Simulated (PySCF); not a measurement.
Gas-phase reaction: 3 C₃H₇ (i-propyl) + 5 C₃H₃ (propargyl) → 6 C₄H₆ (cyclic)

Computed with PySCF and rigid-rotor harmonic-oscillator thermochemistry at 1 bar. 'Table' is the NASA 1993 thermochemical table (part measured, part estimated). † marks an energy on the PBE0/def2-TZVP geometry and frequencies. Open shells (unrestricted): C₃H₇ (i-propyl) (multiplicity 2), C₃H₃ (propargyl) (multiplicity 2); the rest are closed-shell singlets. The table's entry may be an old estimate for C₃H₇ (i-propyl), C₃H₃ (propargyl), C₄H₆ (cyclic) (not checked at source). Warning, spin contamination: C₃H₃ (propargyl) (HF/def2-TZVP†).

HF/def2-TZVP† gives ΔH°(298 K) = -469.5 kJ.

Task: What does PBE0/def2-QZVP† give, and where does the table lie?

Result: PBE0/def2-QZVP†: -1025.4 kJ. Table: -1069.7 kJ.
